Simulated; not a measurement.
The input, for the program:

```yaml
crystal:
  periodic: [false, false, false]
  atoms:
    - {symbol: Ge, position_ang: [0.000000, -0.003654, 1.162916]}
    - {symbol: Ga, position_ang: [0.000000, -0.022851, -1.176473]}
    - {symbol: H, position_ang: [0.000000, 1.432545, 0.269458]}
    - {symbol: H, position_ang: [0.000000, 0.411477, -2.697219]}
basis:
  gaussian: {orbitals: cc-pVDZ}
magnetization: {spin_polarized: false, initial_magnetization: 3}
correlation: {method: ccsd_t, electrons: outside_noble_gas}
output: {forces: true}
```

```sh
$ dft run in.yaml --threads 1 --pin off --events-out ev --progress --plain --max-ram 2393MiB
```

The program prints:

```
738 factors; integrals over basis functions are off by at most 1.0e-3 eV
mean field evaluation 1: about -108832.6537 eV, gradient 7.8e0 eV
mean field evaluation 2: about -108832.6581 eV, gradient 7.8e0 eV
mean field evaluation 4: about -108833.4984 eV, gradient 1.3e0 eV
mean field evaluation 8: about -108833.5367 eV, gradient 5.8e-3 eV
mean field evaluation 16: about -108833.5282 eV, gradient 2.0e-1 eV
mean field evaluation 32: about -108833.5367 eV, gradient 2.6e-6 eV
mean field evaluation 64: about -108833.3251 eV, gradient 1.9e0 eV
mean field evaluation 96: about -108831.8607 eV, gradient 1.3e0 eV
mean field evaluation 128: about -108831.9271 eV, gradient 2.6e-3 eV
mean field evaluation 160: about -108830.4320 eV, gradient 1.1e1 eV
mean field evaluation 192: about -108829.8374 eV, gradient 2.0e-1 eV
mean field evaluation 224: about -108831.6702 eV, gradient 3.9e-1 eV
mean field evaluation 256: about -108829.9301 eV, gradient 8.8e0 eV
mean field evaluation 288: about -108829.8377 eV, gradient 3.0e-2 eV
mean field evaluation 320: about -108831.7886 eV, gradient 5.4e0 eV
mean field evaluation 352: about -108830.3864 eV, gradient 2.3e0 eV
mean field evaluation 384: about -108830.1405 eV, gradient 4.0e-4 eV
mean field -108833.53667915 eV, -3999.5587029381 hartree, gradient 8.0e-6 eV, S^2 3.750000; 14 other end points of the search recorded, 0 dependent functions left out
mean field evaluation 416: about -108833.6784 eV, gradient 1.3e-1 eV
determinant -108833.53667915 eV, -3999.5587029381 hartree, with singles and doubles -108837.77915199 eV, -3999.7146109393 hartree
determinant -108833.36647927 eV, -3999.5524482079 hartree, with singles and doubles -108837.55965357 eV, -3999.7065445211 hartree
determinant -108831.92711189 eV, -3999.4995524321 hartree, with singles and doubles -108836.39554525 eV, -3999.6637643296 hartree
determinant -108831.79174655 eV, -3999.4945778479 hartree, with singles and doubles -108836.19093696 eV, -3999.6562451135 hartree
determinant -108831.67064002 eV, -3999.4901272649 hartree, with singles and doubles -108835.99594827 eV, -3999.6490794111 hartree
determinant -108830.80585050 eV, -3999.4583468363 hartree, with singles and doubles -108835.18984467 eV, -3999.6194556503 hartree
determinant -108830.14051204 eV, -3999.4338960988 hartree, with singles and doubles -108834.65041820 eV, -3999.5996320931 hartree
determinant -108833.53667915 eV, -3999.5587029381 hartree, with singles and doubles -108837.78033570 eV, -3999.7146544398 hartree
determinant -108833.36647927 eV, -3999.5524482079 hartree, with singles and doubles -108837.55999647 eV, -3999.7065571226 hartree
mean field evaluation 448: about -108833.4519 eV, gradient 2.5e0 eV
28 core orbitals not correlated: weight in the atoms' cores, before any rotation towards them, 0.998 or more for the frozen orbitals, at most 0.002 for the correlated occupied ones
reference -108833.53667915 eV, -3999.5587029381 hartree; 6, 3 occupied and 30, 33 virtual orbitals, 738 factors
second order -3.31151108 eV of doubles, -0.06901702 eV of singles
cycle   1  -4.24365859 eV  change   -2.0e-6 eV  update   3.3e-6
cycle   2  -4.24365959 eV  change   -1.0e-6 eV  update   2.7e-6
cycle   3  -4.24365990 eV  change   -3.1e-7 eV  update   1.7e-6
cycle   4  -4.24365882 eV  change    1.1e-6 eV  update   8.7e-7
cycle   5  -4.24365892 eV  change   -9.7e-8 eV  update   3.6e-7
cycle   6  -4.24365910 eV  change   -1.7e-7 eV  update   1.6e-7
cycle   7  -4.24365913 eV  change   -3.4e-8 eV  update   6.9e-8
cycle   8  -4.24365914 eV  change   -5.6e-9 eV  update   5.2e-8
cycle   9  -4.24365914 eV  change  -8.8e-10 eV  update   3.3e-8
perturbative correction -0.14817807 eV, -0.0054454436 hartree
the calculation of the forces begins
Total energy: -108837.92851636 eV, -3999.7200999786 hartree
Atom 0 at     0.000000    -0.003654     1.162916 Å, force     0.000000     0.437932     2.603205 eV/Å
Atom 1 at     0.000000    -0.022851    -1.176473 Å, force    -0.000000    -1.454302    -2.124750 eV/Å
Atom 2 at     0.000000     1.432545     0.269458 Å, force     0.000000    -0.025609    -0.430225 eV/Å
Atom 3 at     0.000000     0.411477    -2.697219 Å, force    -0.000000     1.041979    -0.048230 eV/Å
Dipole moment:     0.000000     0.187710     0.080508 e Å
```

Forces (eV/Å):
```
Ge   0.000  0.438  2.603
Ga   0.000 -1.454 -2.125
H    0.000 -0.026 -0.430
H    0.000  1.042 -0.048
```

Ran on 1 thread of Intel Xeon Platinum 8488C, shared host: 21 s wall, 0.21 GiB peak host memory.
